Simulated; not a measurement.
Trial structure: [AlF3]+ (intended: bonds Al1–F2, Al1–F3, Al1–F4), every atom displaced at random, sigma 0.30 A.

```xyz
4

Al     0.0488    -0.1264     0.1402
F     -1.2217    -0.9963     0.0871
F     -0.1267     1.7190    -0.3994
F      1.2997    -0.5963     0.1721
```
Charge +1, spin multiplicity 2.

Level of theory: PBE0/def2-TZVP, unrestricted.

After 18 energy evaluations the energy has fallen by 69.3 kcal/mol and the intended bonds are there. The end point (C2v): minimum.

Final geometry:
Distances (Å): Al1–F2 1.700, Al1–F3 1.700, Al1–F4 1.587; angles (°): F2–Al1–F3 74.1, F2–Al1–F4 142.9, F3–Al1–F4 142.9.

At the end point <S²> = 0.76. Bonds are judged by distance (1.2 times the sum of covalent radii, 1.32 for bridging hydrogen, 1.5 where pieces are held stiffly; atoms across a flat four-ring of two O, N, S or halogen bridges, and doubly bridged s-block atoms, are not joined).
